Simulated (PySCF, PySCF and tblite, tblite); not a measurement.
# C5H11N: a path driven as rotation about a bond, and NMR exchange

How fast is rotation about a bond in C5H11N (`C=C(C)N(C)C`), and when do the exchanging lines merge?

Computed with tblite 0.8.0 (tight binding) and PySCF 2.14.0 (DFT, with response routines of our own); each step states its level. Atoms count from 0 throughout.

## 1. The molecule as given

17 atoms, charge 0, multiplicity 1; geometry from: force field or distance geometry start.

Bonds of the start (Å): C0–C1 1.35, C0–H6 1.09, C0–H7 1.09, C1–C2 1.52, C1–N3 1.40, C2–H10 1.08, C2–H8 1.09, C2–H9 1.10, C4–H11 1.09, C4–H12 1.10, C4–H13 1.09, C5–H14 1.09, C5–H15 1.09, C5–H16 1.09, N3–C4 1.47, N3–C5 1.47.

## 2. GFN2-xTB relaxation, start minimum

The job: settings as JSON, then the geometry in Å.

```
{"job": {"xc": "GFN2-xTB", "basis": "xTB", "kind": "relax"}, "charge": 0, "multiplicity": 1}
C      1.177100     0.705900     1.452000
C      0.744300     0.114400     0.314800
C      1.813300    -0.320100    -0.672600
N     -0.598900    -0.144400     0.014200
C     -1.694900     0.368500     0.854400
C     -1.022800    -0.624800    -1.303700
H      0.486100     1.044200     2.220500
H      2.228400     0.889600     1.647900
H      1.788700    -1.405800    -0.812600
H      1.632900     0.167900    -1.638700
H      2.814100    -0.052700    -0.355000
H     -1.577300     0.062200     1.893700
H     -1.728800     1.465000     0.802200
H     -2.665000    -0.009300     0.520500
H     -0.409200    -1.459300    -1.633300
H     -2.056600    -0.978500    -1.284100
H     -0.938200     0.189400    -2.030200
```

Started as:

```sh
$ OMP_NUM_THREADS=1 python ens_run.py task.json out
```

This one command runs the whole study; its stages follow in the order run.

Output:

```text
step      E/eV     max force
  0    -522.52671    0.883
  1    -522.56568    0.564
  2    -522.59675    0.497
  3    -522.62874    0.413
  4    -522.64468    0.336
  5    -522.65407    0.205
  6    -522.66037    0.176
  7    -522.66472    0.146
  8    -522.66759    0.119
  9    -522.67001    0.133
 10    -522.67221    0.145
 11    -522.67427    0.145
 12    -522.67613    0.149
 13    -522.67787    0.118
 14    -522.67952    0.098
 15    -522.68073    0.077
 16    -522.68138    0.055
 17    -522.68177    0.046
 18    -522.68214    0.056
 19    -522.68255    0.059
 20    -522.68291    0.045
 21    -522.68318    0.042
 22    -522.68348    0.059
 23    -522.68392    0.074
 24    -522.68451    0.073
 25    -522.68510    0.057
 26    -522.68556    0.058
 27    -522.68591    0.053
 28    -522.68622    0.046
 29    -522.68648    0.046
 30    -522.68668    0.049
 31    -522.68684    0.040
 32    -522.68703    0.040
 33    -522.68726    0.047
 34    -522.68749    0.038
 35    -522.68771    0.043
 36    -522.68794    0.047
 37    -522.68821    0.050
 38    -522.68848    0.039
 39    -522.68871    0.036
 40    -522.68896    0.040
 41    -522.68933    0.055
 42    -522.68997    0.070
 43    -522.69089    0.076
 44    -522.69177    0.070
 45    -522.69250    0.064
 46    -522.69318    0.063
 47    -522.69381    0.059
 48    -522.69446    0.068
 49    -522.69511    0.057
 50    -522.69577    0.072
 51    -522.69646    0.094
 52    -522.69695    0.092
 53    -522.69758    0.051
 54    -522.69799    0.036
 55    -522.69820    0.038
 56    -522.69843    0.037
 57    -522.69859    0.027
 58    -522.69872    0.027
 59    -522.69881    0.031
 60    -522.69892    0.031
 61    -522.69903    0.026
 62    -522.69915    0.022
 63    -522.69927    0.026
 64    -522.69940    0.031
 65    -522.69953    0.029
 66    -522.69967    0.025
 67    -522.69979    0.026
 68    -522.69991    0.025
 69    -522.70002    0.024
 70    -522.70011    0.022
 71    -522.70018    0.019
 72    -522.70025    0.024
 73    -522.70036    0.030
 74    -522.70052    0.031
 75    -522.70066    0.025
 76    -522.70076    0.023
 77    -522.70083    0.020
 78    -522.70089    0.022
 79    -522.70095    0.021
 80    -522.70100    0.011
 81    -522.70102    0.011
 82    -522.70104    0.011
 83    -522.70105    0.010
 84    -522.70107    0.009
 85    -522.70109    0.010
 86    -522.70110    0.010
 87    -522.70111    0.010
 88    -522.70112    0.007
 89    -522.70113    0.007
 90    -522.70113    0.006
 91    -522.70113    0.005
 92    -522.70114    0.004
 93    -522.70114    0.004
 94    -522.70114    0.003
```

The energy fell by 0.174 eV, and the atoms moved 0.27 Å (root mean square).

## 3. Relaxed scan, rotation

The job: settings as JSON, then the geometry in Å.

```
{"job": {"xc": "GFN2-xTB", "basis": "xTB", "coordinate": [["t", [0, 1, 3, 4], 0.25], ["t", [0, 1, 3, 5], 0.25], ["t", [2, 1, 3, 4], 0.25], ["t", [2, 1, 3, 5], 0.25]], "kind": "drive"}, "charge": 0, "multiplicity": 1}
C      1.089509     0.876640     1.323865
C      0.727792     0.097724     0.302950
C      1.777625    -0.496833    -0.596539
N     -0.583016    -0.289266     0.040835
C     -1.618987     0.234581     0.897948
C     -1.003623    -0.449859    -1.332880
H      0.396376     1.350630     1.992334
H      2.129597     1.057790     1.525260
H      1.614489    -1.565475    -0.724922
H      1.770354    -0.021933    -1.577406
H      2.760383    -0.347507    -0.158966
H     -1.360446     0.037757     1.937038
H     -1.775753     1.314259     0.769534
H     -2.553056    -0.279811     0.673400
H     -0.283569    -1.043075    -1.889112
H     -1.958057    -0.977550    -1.347877
H     -1.136614     0.513958    -1.845373
```

Output:

```text
point  coordinate     E/eV
  0     87.000     -522.68341
  1    101.900     -522.64651
  2    117.000     -522.62028
  3    131.900     -522.58673
  4    146.900     -522.54142
  5    162.000     -522.50472
  6    177.100     -522.48137
  7    192.400     -522.49006
  8    207.600     -522.52951
  9    222.600     -522.57064
 10    237.600     -522.60866
 11    252.400     -522.63345
```

The highest point is number 6, 4.7 kcal/mol above the first.

## 4. Nudged elastic band, leg 1

Changed since step 3:

```diff
@@ -1,2 +1,2 @@
-{"job": {"xc": "GFN2-xTB", "basis": "xTB", "coordinate": [["t", [0, 1, 3, 4], 0.25], ["t", [0, 1, 3, 5], 0.25], ["t", [2, 1, 3, 4], 0.25], ["t", [2, 1, 3, 5], 0.25]], "kind": "drive"}, "charge": 0, "multiplicity": 1}
+{"job": {"xc": "GFN2-xTB", "basis": "xTB", "kind": "neb"}, "charge": 0, "multiplicity": 1}
 C      1.089509     0.876640     1.323865
```

Output:

```text
image   E - E0 / eV
  0       0.0000
  1       0.0815
  2       0.1542
  3       0.2221
  4       0.1569
  5       0.0693
  6       0.0000
```

The highest point is number 3, 5.1 kcal/mol above the first.

## 5. Saddle search, leg 1

The job: settings as JSON, then the geometry in Å.

```
{"job": {"xc": "GFN2-xTB", "basis": "xTB", "kind": "saddle"}, "charge": 0, "multiplicity": 1}
C      1.269104    -0.427449     1.605617
C      0.704393    -0.048655     0.471895
C      1.482386     0.572727    -0.658281
N     -0.701804    -0.261034     0.311514
C     -1.459886     0.964735     0.178412
C     -1.014577    -1.214378    -0.731790
H      0.686541    -0.883035     2.386159
H      2.323134    -0.305019     1.786237
H      1.629708    -0.151380    -1.460018
H      0.950859     1.427974    -1.071078
H      2.456238     0.903354    -0.309095
H     -1.156988     1.654370     0.964649
H     -1.333552     1.459915    -0.797742
H     -2.517946     0.731949     0.303535
H     -0.422395    -2.114745    -0.575464
H     -2.070372    -1.476555    -0.657322
H     -0.824844    -0.832773    -1.747228
```

Output:

```text
step      E/eV     max force
  0    -522.47903   0.0389
  1    -522.48068   0.1184
  2    -522.47984   0.0344
  3    -522.48126   0.0619
  4    -522.48185   0.1021
  5    -522.48283   0.0517
  6    -522.48364   0.0532
  7    -522.48383   0.0107
  8    -522.48381   0.0141
  9    -522.48384   0.0212
 10    -522.48387   0.0044
 11    -522.48387   0.0000
lowest wavenumbers (cm-1): -74.4 114.5 214.8 226.2 254.6 256.5
```

Point group Cs; 1 imaginary mode, 74i cm⁻¹, carried by C0, C2, C4, C5. Steps downhill from it reached both ends.

## 6. Saddle search, other pyramid

The job: settings as JSON, then the geometry in Å.

```
{"job": {"xc": "GFN2-xTB", "basis": "xTB", "kind": "saddle"}, "charge": 0, "multiplicity": 1}
C      1.260441    -0.397687     1.622487
C      0.706184    -0.045704     0.474433
C      1.484481     0.576777    -0.653545
N     -0.697021    -0.269679     0.303995
C     -1.061731    -1.670320     0.312443
C     -1.518382     0.513235     1.202489
H      0.671334    -0.840116     2.405783
H      2.309707    -0.257238     1.816276
H      1.419806    -0.041546    -1.548233
H      1.084802     1.561139    -0.894922
H      2.529680     0.683289    -0.378877
H     -0.393642    -2.214077    -0.353536
H     -1.021458    -2.130331     1.312628
H     -2.081474    -1.764384    -0.062923
H     -1.180401     1.548031     1.179975
H     -2.549806     0.475082     0.849883
H     -1.499137     0.153621     2.243599
```

Output:

```text
step      E/eV     max force
  0    -522.42284   0.6731
  1    -522.48212   0.0753
  2    -522.48533   0.0234
  3    -522.48538   0.0024
lowest wavenumbers (cm-1): -80.5 126.4 207.0 208.4 240.3 258.1
```

Point group Cs; 1 imaginary mode, 80i cm⁻¹, carried by C2, C0, C4, C5. Steps downhill from it reached both ends.

## 7. Shieldings, start: PBE0/pcSseg-1 in acetone

The job: settings as JSON, then the geometry in Å.

```
{"job": {"kind": "nmr", "xc": "PBE0", "basis": "pcSseg-1", "solvent": "acetone", "pop": false}, "charge": 0, "multiplicity": 1}
C      1.089509     0.876640     1.323865
C      0.727792     0.097724     0.302950
C      1.777625    -0.496833    -0.596539
N     -0.583016    -0.289266     0.040835
C     -1.618987     0.234581     0.897948
C     -1.003623    -0.449859    -1.332880
H      0.396376     1.350630     1.992334
H      2.129597     1.057790     1.525260
H      1.614489    -1.565475    -0.724922
H      1.770354    -0.021933    -1.577406
H      2.760383    -0.347507    -0.158966
H     -1.360446     0.037757     1.937038
H     -1.775753     1.314259     0.769534
H     -2.553056    -0.279811     0.673400
H     -0.283569    -1.043075    -1.889112
H     -1.958057    -0.977550    -1.347877
H     -1.136614     0.513958    -1.845373
```

Output:

```text
coarse grid: 13312 points
cycle   1  E = -251.4584465615  dE =  6.045e-01  |g| = 4.124e-01  |ddm| = 3.479e+00
cycle   2  E = -251.4547654501  dE =  3.681e-03  |g| = 4.374e-01  |ddm| = 7.157e-01
cycle   3  E = -251.5029792264  dE = -4.821e-02  |g| = 6.949e-02  |ddm| = 3.732e-01
cycle   4  E = -251.5039579486  dE = -9.787e-04  |g| = 2.957e-02  |ddm| = 8.313e-02
cycle   5  E = -251.5041653330  dE = -2.074e-04  |g| = 4.019e-03  |ddm| = 2.690e-02
cycle   6  E = -251.5041678388  dE = -2.506e-06  |g| = 2.052e-03  |ddm| = 3.953e-03
final grid: 126128 points
cycle   7  E = -251.5396209299  dE = -4.577e-05  |g| = 8.644e-03  |ddm| = 3.176e-02
cycle   8  E = -251.5396174254  dE =  3.504e-06  |g| = 9.615e-03  |ddm| = 1.614e-02
cycle   9  E = -251.5396396699  dE = -2.224e-05  |g| = 1.283e-03  |ddm| = 8.709e-03
cycle  10  E = -251.5396400117  dE = -3.419e-07  |g| = 2.073e-04  |ddm| = 1.042e-03
cycle  11  E = -251.5396400198  dE = -8.098e-09  |g| = 8.877e-05  |ddm| = 2.133e-04
cycle  12  E = -251.5396400216  dE = -1.790e-09  |g| = 1.999e-05  |ddm| = 7.831e-05
cycle  13  E = -251.5396400217  dE = -1.015e-10  |g| = 1.643e-06  |ddm| = 1.916e-05
converged SCF energy = -251.5396400217

GIAO shielding tensors (ppm)
atom      isotropic    diamagn.    paramagn.     s11        s22        s33       span
  0 C      103.443     255.987    -152.544     29.525    122.002    158.801    129.276
  1 C       28.363     255.952    -227.590    -81.624     34.429    132.283    213.908
  2 C      162.824     248.062     -85.238    146.558    157.158    184.755     38.197
  3 N      184.109     328.899    -144.790    116.670    194.240    241.417    124.747
  4 C      145.722     247.737    -102.015    124.488    129.713    182.966     58.478
  5 C      146.043     247.764    -101.722    124.221    129.844    184.063     59.842
  6 H       28.153      33.552      -5.400     24.994     26.080     33.384      8.390
  7 H       27.860      31.936      -4.076     25.174     26.795     31.611      6.437
  8 H       29.810      30.254      -0.444     25.467     28.624     35.339      9.872
  9 H       29.531      30.014      -0.483     25.588     28.394     34.612      9.023
 10 H       29.797      29.796       0.001     25.381     28.960     35.048      9.667
 11 H       28.786      31.384      -2.598     24.762     26.689     34.906     10.144
 12 H       29.266      31.038      -1.772     25.972     26.546     35.281      9.309
 13 H       28.989      30.481      -1.492     24.508     27.466     34.994     10.486
 14 H       28.383      31.389      -3.006     23.226     28.676     33.248     10.023
 15 H       29.072      30.627      -1.555     24.787     27.182     35.247     10.461
 16 H       29.307      30.758      -1.451     25.776     26.200     35.945     10.168
```

It took 27 s on 1 thread of Arm Neoverse N1, shared host; peak memory 0.88 GiB.

This run: HOMO -5.70 eV, LUMO 1.08 eV; dipole 1.99 D.

(Continued in part 2 of 2.)
